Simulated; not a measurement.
**GeTe (R3m, No. 160, 2 atoms in the cell): band gap by level of theory**

No measured value is used here.

```
level (code)      value (eV)
----------------  ----------
HSE06           [?]
PBE0           1.16
r²SCAN0        1.15
```

Task: Some entries are withheld; supply them.

Result: 
- HSE06, value (eV): 0.67

Computed values are for a static lattice. Levels without +SOC have no spin–orbit coupling; where heavier elements are present it shifts gaps, mostly down, and can invert bands.  Values are at the PBEsol cell. Cutoffs differ between the levels. The program's density-functional and Hartree–Fock values are scalar-relativistic unless marked +SOC, with PAW data made under PBE.
